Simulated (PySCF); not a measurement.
Structure problem from calculated spectra and properties.

Formula: C3H6N; charge +1.

* Valence photoelectron: vertical ionisation energy: 18.20 eV [ΔSCF CAM-B3LYP/def2-SVPD]
* XPS: C1s 297.9, C1s 298.4, C1s 299.9, N1s 413.5 eV [ΔSCF SCAN, pcX-2 on the ionised atom, pcseg-1 elsewhere, spin-free X2C]
* 1H NMR: chemical shifts (computed TMS as zero) by class: 3.87 (3 H), 2.92 (3 H) ppm [GIAO PBE/pcSseg-2]
* Rotational structure: rotational constants A, B, C: 77.264, 3.572, 3.572 GHz [PBE0-D3(BJ)/def2-SVP]
* Couplings: largest of the computed one-bond spin–spin couplings (means over like bonds): 13C–1H +160.6 (×3), 13C–1H +151.9 (×3), 15N–13C -76.2, 13C–13C +69.2, 15N–13C -13.3 Hz [B3LYP/pcJ-1, spin–dipole term left out for some pairs]
* Polarisability: 39.9 au [CAM-B3LYP/def2-SVPD]
* 13C NMR: chemical shifts (computed TMS as zero) by class: 116.4 (1 C), 28.8 (1 C), -0.4 (1 C) ppm [GIAO PBE/pcSseg-2]
* NMR, other nuclei: isotropic shieldings of nuclei other than C and H, by class: 91 (1 N) ppm [GIAO PBE/pcSseg-2]

Gas-phase values; electronic properties from PySCF, density fitting. Levels stand in brackets. Isolated species at its PBE0-D3(BJ)/def2-SVP geometry, gas phase. Each NMR value is the plain mean over a class of atoms that symmetry, rotation or inversion makes alike.

Task: Propose a structure and show how it fits.

Result: Numbering: `[CH3:1][C:2]#[N+:3][CH3:4]`. 3 carbons fall into 3 classes; from least to most shielded: triply bonded carbon [C2] (116.4 ppm), N-methyl carbon [C4] (28.8 ppm), methyl carbon [C1] (-0.4 ppm). Hydrogen classes from least to most shielded: 3 H on an N-methyl carbon, C4 (3.87 ppm), 3 H on a methyl carbon, C1 (2.92 ppm). The other shieldings belong to: 91 ppm, nitrogen bonded to 2 C [N3]. The couplings run between: +160.6 Hz, N-methyl carbon [C4] and its hydrogen (with 2 like pairs); +151.9 Hz, methyl carbon [C1] and its hydrogen (with 2 like pairs); -76.2 Hz, nitrogen bonded to 2 C [N3] and triply bonded carbon [C2]; +69.2 Hz, methyl carbon [C1] and triply bonded carbon [C2]; -13.3 Hz, nitrogen bonded to 2 C [N3] and N-methyl carbon [C4]. The core levels belong to: C1s 297.9 eV, methyl carbon [C1]; C1s 298.4 eV, N-methyl carbon [C4]; C1s 299.9 eV, triply bonded carbon [C2]; N1s 413.5 eV, nitrogen bonded to 2 C [N3]. The hole state at 299.9 eV has ⟨S²⟩ = 0.83 against 0.75, so that value is less sure. The optimised geometry has point group C3v and is a prolate symmetric top. Structure: `CC#[N+]C`. Computed isomers that give other values at the same levels: `C#CC[NH3+]` (rotational constant A: 27.012 GHz; this holds for the one conformer computed). The assignments are read from this structure; whether some other isomer fits the data as well wasn't checked.

Time and hardware: 6 timed runs behind this (inputs of 10 atoms) took 10 to 27 s of wall time each (median 19 s), on one thread of Arm Neoverse V1. For example: B3LYP/pcJ-1 indirect spin-spin coupling, 10 s; PBE0-D3(BJ)/def2-SVP geometry optimisation (2 runs), 11 to 16 s each; PBE/pcSseg-2 NMR shielding, 23 s; TDDFT CAM-B3LYP/def2-SVPD, 27 s. Each time covers all that its run computed. The hosts were shared with other jobs.
